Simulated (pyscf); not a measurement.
Cl–Ge:–Cl [singlet] + H atom (H•) + water (H₂O) → HO–Ge•(Cl)–Cl + hydrogen (H₂), a hydrogen abstraction from water by H• as the oxygen binds to germanium (doublet surface; H–O broken, Ge–O, H–H formed). Single points on ωB97X-D3(BJ)/def2-SVP structures (PySCF, gas phase). Energies in kcal/mol from the separated reactants.

AM1 to PM7: differences of heats of formation from MOPAC, which are fitted to 298 K values and so differ in kind from electronic energies by zero-point and thermal terms. Open shells are spin-unrestricted. 

Q: Quick PM3 single points give ΔE‡ = -70.3 kcal/mol and ΔE = -118.5 kcal/mol. What does ωB97M-D3(BJ)/def2-TZVP give, and how far is the quick result from it?

A: ωB97M-D3(BJ)/def2-TZVP gives ΔE‡ = -0.2 kcal/mol and ΔE = -41.7 kcal/mol. PM3 lies 70.1 kcal/mol under it in the barrier and 76.8 kcal/mol under it in the reaction energy, so on this step it does not hold to within 3.0 kcal/mol. ωB97M-D3(BJ)/def2-TZVP has limits of its own. On the reactant side the descent ends in a bound adduct (not fully relaxed), 16.2 kcal/mol under the separated species and 15.2 kcal/mol under the saddle at ωB97X-D3(BJ)/def2-TZVP. At ωB97M-D3(BJ) the saddle lies under the separated reactants, which points to a path from their complex (located at ωB97X-D3(BJ) alone). This is the saddle that the search found; another between the same sides may lie lower. In the def2 sets elements up to Kr have no core potential.
